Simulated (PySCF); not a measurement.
**BH2F (SMILES BF): CCSDT/STO-3G**

Aim: the energy change on altering one bond length of BH2F at CCSDT/STO-3G, from 2 runs. 

Program for the calculation: PySCF 2.14.0.

7 further runs of the same task are left out: 7 set aside as unsound or not needed.

## Step 1: The structure to begin with

BH2F: 4 atoms, total charge 0, spin state singlet. SMILES: `BF`. The coordinates come from a PBE0-D4/def2-TZVP relaxation.

Bond lengths: B1–F2 1.317 Å, B1–H3 1.197 Å, B1–H4 1.198 Å. Angles: F2–B1–H3 117.8°, F2–B1–H4 117.8°, H3–B1–H4 124.4°.

## Step 2: A single-point energy at CCSDT/STO-3G

Contents of input.py:

```python
# BF
from pyscf import gto, scf, cc

mol = gto.M(
    atom='B -0.027300 -0.004000 -0.030800; F 1.061200 -0.296700 0.649900; H -1.012500 -0.649100 0.186200; H 0.034200 0.889600 -0.825600',
    max_memory=1860,
    charge=0,
    basis='sto-3g',
    verbose=3,
)

mf = scf.RHF(mol)
mf.conv_tol = 1e-10
mf.kernel()
if not mf.converged:
    mf = mf.newton().run(mf.mo_coeff, mf.mo_occ)

mycc = cc.CCSDT(mf, frozen=2)
mycc.kernel()
e_tot = mycc.e_tot
print('Final energy', e_tot)
```

Started as:

```console
$ OMP_NUM_THREADS=1 python input.py
```

The program printed:

```text
converged SCF energy = -123.601509943378
_make_eris_incore_RCCSDT

WARN: A large `blksize` is being used, which may cause large memory consumption
      for storing contraction intermediates. If memory is sufficient, consider using
      `pyscf.cc.rccsdt_highm.RCCSDT` instead.

WARN: A large `blksize_oovv` is being used, which may cause large memory consumption
      for storing contraction intermediates. If memory is sufficient, consider using
      `pyscf.cc.rccsdt_highm.RCCSDT` instead.

WARN: A large `blksize_oooo` is being used, which may cause large memory consumption
      for storing contraction intermediates. If memory is sufficient, consider using
      `pyscf.cc.rccsdt_highm.RCCSDT` instead.

RCCSDT converged
E(RCCSDT) = -123.6857929283891   E_corr = -0.0842829850114568
E_corr(same-spin) = -0.0116122900659168
E_corr(oppo-spin) = -0.07267069494554
Final energy -123.68579292838915
```

Run time: 0.89 s. Hardware: 1 thread of Arm Neoverse V1, shared host; peak memory 0.1 GiB.

## Step 3: The distorted shape, same level

Contents of input.py:

```python
from pyscf import gto, cc

mol = gto.M(
    atom='''
B     -0.076500    -0.718878     0.605038
F      1.012000    -1.011578     1.285738
H     -1.061700    -1.363978     0.822038
H      0.034200     0.889600    -0.825600
''',
    verbose=4,
    charge=0,
    basis='sto-3g',
    max_memory=1860,
)

myscf = mol.RHF()
myscf.conv_tol = 1e-10
myscf.kernel()
if not myscf.converged:
    myscf = myscf.newton().run(myscf.mo_coeff, myscf.mo_occ)

mycc = cc.CCSDT(myscf, frozen=2)
mycc.kernel()
e_tot = mycc.e_tot
print('E = %.10f Eh' % e_tot)
```

Started as:

```console
$ OMP_NUM_THREADS=1 python input.py
```

The program printed:

```text
PySCF version 2.14.0

[INPUT] num. atoms = 4
[INPUT] num. electrons = 16
[INPUT] charge = 0
[INPUT] spin (= nelec alpha-beta = 2S) = 0
[INPUT] symmetry False subgroup None
[INPUT] Mole.unit = angstrom
[INPUT] Symbol           X                Y                Z      unit          X                Y                Z       unit  Magmom
[INPUT]  1 B     -0.076500000000  -0.718878000000   0.605038000000 AA   -0.144564048529  -1.358482536975   1.143356114955 Bohr   0.0
[INPUT]  2 F      1.012000000000  -1.011578000000   1.285738000000 AA    1.912402838060  -1.911605373635   2.429692687946 Bohr   0.0
[INPUT]  3 H     -1.061700000000  -1.363978000000   0.822038000000 AA   -2.006322226451  -2.577544859932   1.553426683985 Bohr   0.0
[INPUT]  4 H      0.034200000000   0.889600000000  -0.825600000000 AA    0.064628633460   1.681100360413  -1.560157888441 Bohr   0.0

nuclear repulsion = 25.49424104025
number of shells = 8
number of NR pGTOs = 36
number of NR cGTOs = 12
basis = sto-3g
ecp = {}

******** <class 'pyscf.scf.hf.RHF'> ********
method = RHF
initial guess = minao
damping factor = 0
level_shift factor = 0
DIIS = <class 'pyscf.scf.diis.CDIIS'>
diis_start_cycle = 1
diis_space = 8
diis_damp = 0
SCF conv_tol = 1e-10
SCF conv_tol_grad = None
SCF max_cycles = 50
direct_scf = True
direct_scf_tol = 1e-13
Set gradient conv threshold to 1e-05
Initial guess from minao.
init E= -123.169458847701
  HOMO = -0.182956343746761  LUMO = 0.104808178334291  gap/eV = 7.83047
cycle= 1 E= -123.289802064569  delta_E= -0.12  |g|= 0.43  |ddm|= 2.06
  HOMO = -0.23551608619883  LUMO = 0.169534677784777  gap/eV = 11.02199
cycle= 2 E= -123.370852629933  delta_E= -0.0811  |g|= 0.183  |ddm|= 0.918
  HOMO = -0.247441938666618  LUMO = 0.222621595335908  gap/eV = 12.79108
cycle= 3 E= -123.384103642704  delta_E= -0.0133  |g|= 0.0283  |ddm|= 0.271
  HOMO = -0.257676716898156  LUMO = 0.224409755762061  gap/eV = 13.11824
cycle= 4 E= -123.384702395911  delta_E= -0.000599  |g|= 0.00358  |ddm|= 0.0714
  HOMO = -0.255502247804269  LUMO = 0.224166573853903  gap/eV = 13.05245
cycle= 5 E= -123.384711951277  delta_E= -9.56e-06  |g|= 0.000869  |ddm|= 0.00882
  HOMO = -0.255897315842882  LUMO = 0.224166691322521  gap/eV = 13.06321
cycle= 6 E= -123.384712480398  delta_E= -5.29e-07  |g|= 0.000245  |ddm|= 0.00194
  HOMO = -0.255945366401199  LUMO = 0.224196997521324  gap/eV = 13.06534
cycle= 7 E= -123.384712527188  delta_E= -4.68e-08  |g|= 4.7e-05  |ddm|= 0.00067
  HOMO = -0.255930783312991  LUMO = 0.224187753245008  gap/eV = 13.06469
cycle= 8 E= -123.384712529095  delta_E= -1.91e-09  |g|= 1.15e-05  |ddm|= 0.000131
  HOMO = -0.255929561682579  LUMO = 0.224188784255545  gap/eV = 13.06469
cycle= 9 E= -123.384712529228  delta_E= -1.32e-10  |g|= 1.37e-06  |ddm|= 3.5e-05
  HOMO = -0.255929259214681  LUMO = 0.224188360216524  gap/eV = 13.06467
cycle= 10 E= -123.384712529229  delta_E= -1.53e-12  |g|= 1.43e-07  |ddm|= 3.93e-06
  HOMO = -0.255929258721258  LUMO = 0.224188331098121  gap/eV = 13.06467
Extra cycle  E= -123.384712529229  delta_E= -8.53e-14  |g|= 5.46e-08  |ddm|= 2.47e-07
converged SCF energy = -123.384712529229

******** <class 'pyscf.cc.rccsdt.RCCSDT'> ********
RCCSDT nocc = 6, nmo = 10
Allocating only the i<=j<=k part of the T3 amplitude in memory
frozen orbitals 2
max_cycle = 50
conv_tol = 1e-07
conv_tol_normt = 1e-06
diis with the T3 amplitude
diis_space = 6
diis_start_cycle = 0
diis_start_energy_diff = 1e+09
einsum_backend: numpy
_make_eris_incore_RCCSDT
blksize  6    blksize_oovv  4    blksize_oooo  4    blksize_vvvv  1

WARN: A large `blksize` is being used, which may cause large memory consumption
      for storing contraction intermediates. If memory is sufficient, consider using
      `pyscf.cc.rccsdt_highm.RCCSDT` instead.

WARN: A large `blksize_oovv` is being used, which may cause large memory consumption
      for storing contraction intermediates. If memory is sufficient, consider using
      `pyscf.cc.rccsdt_highm.RCCSDT` instead.

WARN: A large `blksize_oooo` is being used, which may cause large memory consumption
      for storing contraction intermediates. If memory is sufficient, consider using
      `pyscf.cc.rccsdt_highm.RCCSDT` instead.

Approximate memory usage estimate
    T3 memory                28.0 KB
    R3 memory                28.0 KB
    Symmetrized T3 memory    21.0 KB
    ERIs memory              78.1 KB
    T1-ERIs memory           78.1 KB
    Intermediates memory     78.1 KB
    Block workspace          80.0 KB
    T3 einsum buffer         80.0 KB
Total estimated memory        471 KB
Init t2, MP2 energy = -123.484334637639  E_corr(MP2) -0.099622108410
Init E_corr(RCCSDT) = -0.099622108410268
cycle =  1  E_corr(RCCSDT) = -0.121518583974  dE = -2.189647556372e-02  norm(d tamps) = 1.19034306e-01
cycle =  2  E_corr(RCCSDT) = -0.142656150160  dE = -2.113756618629e-02  norm(d tamps) = 6.69260862e-02
cycle =  3  E_corr(RCCSDT) = -0.143576618465  dE = -9.204683050094e-04  norm(d tamps) = 3.92829963e-02
cycle =  4  E_corr(RCCSDT) = -0.151847309952  dE = -8.270691486304e-03  norm(d tamps) = 2.27484731e-02
cycle =  5  E_corr(RCCSDT) = -0.152255733233  dE = -4.084232814738e-04  norm(d tamps) = 5.89819780e-03
cycle =  6  E_corr(RCCSDT) = -0.152266864956  dE = -1.113172333600e-05  norm(d tamps) = 2.76799051e-03
cycle =  7  E_corr(RCCSDT) = -0.152392541531  dE = -1.256765750526e-04  norm(d tamps) = 9.53172023e-04
cycle =  8  E_corr(RCCSDT) = -0.152434512835  dE = -4.197130321357e-05  norm(d tamps) = 4.10351345e-04
cycle =  9  E_corr(RCCSDT) = -0.152452147273  dE = -1.763443883290e-05  norm(d tamps) = 1.86964978e-04
cycle = 10  E_corr(RCCSDT) = -0.152451220043  dE =  9.272309097474e-07  norm(d tamps) = 6.82017152e-05
cycle = 11  E_corr(RCCSDT) = -0.152449448231  dE =  1.771811602991e-06  norm(d tamps) = 3.11475277e-05
cycle = 12  E_corr(RCCSDT) = -0.152447777491  dE =  1.670740230164e-06  norm(d tamps) = 1.52795605e-05
cycle = 13  E_corr(RCCSDT) = -0.152448112836  dE = -3.353453824073e-07  norm(d tamps) = 8.28248353e-06
cycle = 14  E_corr(RCCSDT) = -0.152448356694  dE = -2.438575706643e-07  norm(d tamps) = 3.70651017e-06
cycle = 15  E_corr(RCCSDT) = -0.152448659559  dE = -3.028649294412e-07  norm(d tamps) = 2.08474294e-06
cycle = 16  E_corr(RCCSDT) = -0.152448826798  dE = -1.672394680241e-07  norm(d tamps) = 1.04266257e-06
cycle = 17  E_corr(RCCSDT) = -0.152448854330  dE = -2.753167813174e-08  norm(d tamps) = 5.75442258e-07
RCCSDT converged
E(RCCSDT) = -123.5371613835589   E_corr = -0.1524488543297845
E_corr(same-spin) = -0.0132975990239822
E_corr(oppo-spin) = -0.139151255305802
E = -123.5371613836 Eh
```

Wall time 1.1 s (1 thread of Arm Neoverse V1, shared host); peak memory 0.12 GiB.

## Step 4: What came out

At CCSDT/STO-3G, 2 core orbitals frozen:

```
                                                         quantity          value
                                        first shape: total energy  -123.68579 Eh
                first shape: dipole moment (Hartree–Fock density)         0.20 D
                 first shape: HOMO energy (Hartree–Fock orbitals)      -10.94 eV
                 first shape: LUMO energy (Hartree–Fock orbitals)        7.50 eV
               first shape: HOMO–LUMO gap (Hartree–Fock orbitals)       18.43 eV
         first shape: correlation energy (2 core orbitals frozen)      -84.3 mEh
                                       first shape: T1 diagnostic          0.020
                                    distorted shape: total energy  -123.53716 Eh
            distorted shape: dipole moment (Hartree–Fock density)         1.00 D
             distorted shape: HOMO energy (Hartree–Fock orbitals)       -6.96 eV
             distorted shape: LUMO energy (Hartree–Fock orbitals)        6.10 eV
           distorted shape: HOMO–LUMO gap (Hartree–Fock orbitals)       13.06 eV
     distorted shape: correlation energy (2 core orbitals frozen)     -152.4 mEh
                                   distorted shape: T1 diagnostic          0.022
energy change with the B1–H4 bond stretched from 1.198 to 2.156 Å       4.044 eV
```

With the B1–H4 bond stretched from 1.198 to 2.156 Å the energy rises by 4.04 eV (390 kJ/mol). The first shape isn't relaxed at this level, so the change isn't measured from a minimum. The minimal basis adds a large error of its own. The T1 diagnostic (first shape) of 0.020 is above the customary mark for such species, so a single reference may not serve. Mulliken charges (first shape) of the mean-field density run from -0.18 on F2 to +0.33 on B1. The T1 diagnostic (distorted shape) of 0.022 is above the customary mark for such species, so a single reference may not serve.
